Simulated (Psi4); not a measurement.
**C3N2 (SMILES N#C[C]C#N): UPBE/aug-cc-pVDZ**

What is the energy change on altering one bond length of C3N2 at UPBE/aug-cc-pVDZ? 

The results are computed with Psi4 1.11.

3 further runs of the same task are left out: 3 set aside as unsound or not needed.

**1. Starting point**

C3N2: 5 atoms, total charge 0, spin state triplet. SMILES: `N#C[C]C#N`. The shape is that of a GFN2-xTB optimisation.

Bond lengths: N1–C2 1.174 Å, C2–C3 1.306 Å, C3–C4 1.306 Å, C4–N5 1.175 Å. Angles: N1–C2–C3 179.6°, C2–C3–C4 178.1°, C3–C4–N5 179.7°.

**2. Energy and gradient at UPBE/aug-cc-pVDZ**

Input file calc.py:

```python
import psi4

psi4.set_memory(1600000000)
psi4.set_num_threads(1)
psi4.core.set_output_file('c3n2.out', False)

geom = psi4.geometry("""
0 3
N      1.532090    -0.692390     1.823170
C      0.795650    -0.360720     0.970750
C     -0.020320     0.001870     0.017360
C     -0.802850     0.361180    -0.964270
N     -1.504560     0.690070    -1.847020
symmetry c1
""")

psi4.set_options({
    'reference': 'uks',
    'puream': True,
    'e_convergence': 1e-09,
    'd_convergence': 1e-08,
    'scf_type': 'pk',
    'dft_radial_points': 99,
    'dft_spherical_points': 590,
    'maxiter': 200,
})

E, wfn = psi4.gradient('pbe/aug-cc-pVDZ', return_wfn=True)
psi4.oeprop(wfn, 'QUADRUPOLE', 'MAYER_INDICES', 'MULLIKEN_CHARGES')
print('gradient / Eh bohr^-1')
print(E.np.round(6))
print(f'energy = {wfn.energy():.10f} Eh')
for k, v in sorted(psi4.core.scalar_variables().items()):
    print(f'{k:45s} {v:18.10f}')
```

Launch:

```console
$ python calc.py
```

c3n2.out:

```text
[...]
  Running in c1 symmetry.
[...]
  Nuclear repulsion =  109.204505553088751
[...]
  Multiplicity = 3
[...]
  Nalpha       = 17
  Nbeta        = 15
[...]
    Number of basis functions: 115
[...]
   @UKS iter   1:  -223.20297215262616   -4.72026e-01   5.59282e-03 ADIIS/DIIS
[...]
   @UKS iter  14:  -223.44508326147280   -8.01492e-12   4.21688e-09 DIIS
[...]
   @S^2 Observed:                2.030908915E+00
[...]
  @UKS Final Energy:  -223.44508326147280
   => Energetics <=
    Nuclear Repulsion Energy =            109.2045055530887510
    One-Electron Energy =                -516.2535333052123860
    Two-Electron Energy =                 213.2666647159850015
    DFT Exchange-Correlation Energy =     -29.6627202253341942
    Empirical Dispersion Energy =           0.0000000000000000
    VV10 Nonlocal Energy =                  0.0000000000000000
    Total Energy =                       -223.4450832614728029
[...]
  -Total Gradient:
     Atom            X                  Y                   Z
    ------   -----------------  -----------------  -----------------
       1       -0.038445772903     0.017203748332    -0.045041067091
       2        0.022505167255    -0.009942772190     0.026469947474
       3        0.000390004810     0.000053615685    -0.000808052197
       4       -0.021167189147     0.009611164750    -0.026454463872
       5        0.036718719812    -0.016925819350     0.045832741762
[...]
 Multipole Moments:
 ------------------------------------------------------------------------------------
     Multipole            Electronic (a.u.)      Nuclear  (a.u.)        Total (a.u.)
 ------------------------------------------------------------------------------------
 L = 1.  Multiply by 2.5417464519 to convert [e a0] to [Debye]
 Dipole X            :         -0.0194644           -0.0000749           -0.0195393
 Dipole Y            :          0.0016979            0.0000063            0.0017042
 Dipole Z            :          0.0164009            0.0000649            0.0164658
 Magnitude           :                                                    0.0256088
 L = 2.  Multiply by 1.3450342976 to convert [e a0^2] to [Debye ang]
 Quadrupole XX       :       -166.0770907          142.6469696          -23.4301211
 Quadrupole XY       :         66.5583555          -64.8344533            1.7239021
[...]
  Mulliken Charges: (a.u.)
   Center  Symbol    Alpha    Beta     Spin     Total
       1     N     4.04645  3.39592  0.65054 -0.44237
       2     C     2.76314  3.07369 -0.31055  0.16317
       3     C     3.37968  2.06110  1.31858  0.55922
       4     C     2.76301  3.07410 -0.31109  0.16289
       5     N     4.04771  3.39519  0.65252 -0.44291
   Total alpha = 17.00000, Total beta = 15.00000, Total charge = -0.00000
  Mayer Bond Indices:
  Total Bond Index:
[...]
```

The script printed:

```text
gradient / Eh bohr^-1
[[-3.8446e-02  1.7204e-02 -4.5041e-02]
 [ 2.2505e-02 -9.9430e-03  2.6470e-02]
 [ 3.9000e-04  5.4000e-05 -8.0800e-04]
 [-2.1167e-02  9.6110e-03 -2.6454e-02]
 [ 3.6719e-02 -1.6926e-02  4.5833e-02]]
energy = -223.4450832615 Eh
CURRENT ENERGY                                   -223.4450832615
CURRENT REFERENCE ENERGY                         -223.4450832615
DD SOLVATION ENERGY                                 0.0000000000
DFT FUNCTIONAL TOTAL ENERGY                      -223.4450832615
DFT TOTAL ENERGY                                 -223.4450832615
DFT VV10 ENERGY                                     0.0000000000
DFT XC ENERGY                                     -29.6627202253
GRID ELECTRONS ALPHA                               16.9999999920
GRID ELECTRONS BETA                                14.9999999954
GRID ELECTRONS TOTAL                               31.9999999874
NUCLEAR REPULSION ENERGY                          109.2045055531
ONE-ELECTRON ENERGY                              -516.2535333052
PCM POLARIZATION ENERGY                             0.0000000000
PE ENERGY                                           0.0000000000
SCF ITERATION ENERGY                             -223.4450832615
SCF ITERATIONS                                     14.0000000000
SCF TOTAL ENERGY                                 -223.4450832615
TWO-ELECTRON ENERGY                               213.2666647160
XC GRID RADIAL POINTS                              99.0000000000
XC GRID SPHERICAL POINTS                          590.0000000000
XC GRID TOTAL POINTS                           283795.0000000000
```

It took 52 s on 1 thread of Intel Xeon Platinum 8124M at 3.00GHz (Skylake/Cascade Lake), shared host; peak memory 0.67 GiB.

**3. The distorted shape**

Input file c3n2.inp:

```
memory 1.6 GB

molecule {
  0 3
  N      1.776883    -0.801168     2.109190
  C      1.040443    -0.469498     1.256770
  C     -0.020320     0.001870     0.017360
  C     -0.802850     0.361180    -0.964270
  N     -1.504560     0.690070    -1.847020
  symmetry c1
}

set {
  basis                aug-cc-pVDZ
  reference            uks
  puream               true
  e_convergence        1e-09
  d_convergence        1e-08
  scf_type             pk
  dft_radial_points    99
  dft_spherical_points 590
  maxiter              200
}

e = gradient('pbe')
```

Launch:

```console
$ psi4 -i c3n2.inp -o c3n2.out -n 1
```

c3n2.out:

```text
[...]
  Running in c1 symmetry.
[...]
  Nuclear repulsion =  102.180998694415905
[...]
  Multiplicity = 3
[...]
  Nalpha       = 17
  Nbeta        = 15
[...]
    Number of basis functions: 115
[...]
   @UKS iter   1:  -223.03453551245855   -5.67370e-01   7.19101e-03 DIIS/ADIIS
[...]
   @UKS iter  15:  -223.37910974224343   -2.84217e-11   9.37583e-09 DIIS
[...]
   @S^2 Observed:                2.031384596E+00
[...]
    Orbital Energies [Eh]
    ---------------------
    Alpha Occupied:
       1A    -14.074173     2A    -14.072051     3A    -10.063288
       4A    -10.031988     5A     -9.999773     6A     -0.903612
       7A     -0.885380     8A     -0.757582     9A     -0.580976
      10A     -0.412283    11A     -0.412281    12A     -0.383725
      13A     -0.374407    14A     -0.365983    15A     -0.365979
      16A     -0.274882    17A     -0.274827
    Alpha Virtual:
      18A     -0.115995    19A     -0.069248    20A     -0.069236
      21A     -0.017347    22A      0.016673    23A      0.026785
      24A      0.026794    25A      0.032643    26A      0.032783
[...]
  @UKS Final Energy:  -223.37910974224343
   => Energetics <=
    Nuclear Repulsion Energy =            102.1809986944159050
    One-Electron Energy =                -502.2912814405818835
    Two-Electron Energy =                 206.2275716229078455
    DFT Exchange-Correlation Energy =     -29.4963986189852889
    Empirical Dispersion Energy =           0.0000000000000000
    VV10 Nonlocal Energy =                  0.0000000000000000
    Total Energy =                       -223.3791097422434291
[...]
 Multipole Moments:
 ------------------------------------------------------------------------------------
     Multipole            Electronic (a.u.)      Nuclear  (a.u.)        Total (a.u.)
 ------------------------------------------------------------------------------------
 L = 1.  Multiply by 2.5417464519 to convert [e a0] to [Debye]
 Dipole X            :         -0.0356564           -0.0002082           -0.0358647
 Dipole Y            :          0.0095778            0.0000656            0.0096433
 Dipole Z            :         -0.0080447           -0.0000908           -0.0081356
 Magnitude           :                                                    0.0380192
[...]
  -Total Gradient:
     Atom            X                  Y                   Z
    ------   -----------------  -----------------  -----------------
       1       -0.006330796737     0.002817303739    -0.007873826110
       2        0.089631724176    -0.039930073101     0.106372211363
       3       -0.090740377253     0.040989321450    -0.109494574995
       4       -0.038670932676     0.017403172562    -0.046351261427
       5        0.046111275945    -0.021279857952     0.057346839619
[...]
```

Run time: 53 s. Hardware: 1 thread of Intel Xeon Platinum 8124M at 3.00GHz (Skylake/Cascade Lake), shared host; peak memory 0.68 GiB.

**4. What came out**

Level: UPBE/aug-cc-pVDZ.

```
                                                         quantity          value
                                        first shape: total energy  -223.44508 Eh
                                       first shape: dipole moment         0.07 D
                  first shape: HOMO energy (highest over α and β)       -7.33 eV
                   first shape: LUMO energy (lowest over α and β)       -5.84 eV
                                                first shape: ⟨S²⟩          2.031
                            first shape: largest force on an atom     3.171 eV/Å
                                    distorted shape: total energy  -223.37911 Eh
                                   distorted shape: dipole moment         0.10 D
              distorted shape: HOMO energy (highest over α and β)       -7.48 eV
               distorted shape: LUMO energy (lowest over α and β)       -5.65 eV
                                            distorted shape: ⟨S²⟩          2.031
                        distorted shape: largest force on an atom     7.610 eV/Å
energy change with the C2–C3 bond stretched from 1.306 to 1.698 Å       1.795 eV
```

With the C2–C3 bond stretched from 1.306 to 1.698 Å the energy rises by 1.80 eV (41 kcal/mol). The first shape isn't relaxed at this level, so the change isn't measured from a minimum. The largest force (first shape) is 3.17 eV/Å: the shape isn't a stationary point for this species at this level. Mulliken charges (first shape) run from -0.44 on N5 to +0.56 on C3; in a basis this large or diffuse they mean little.
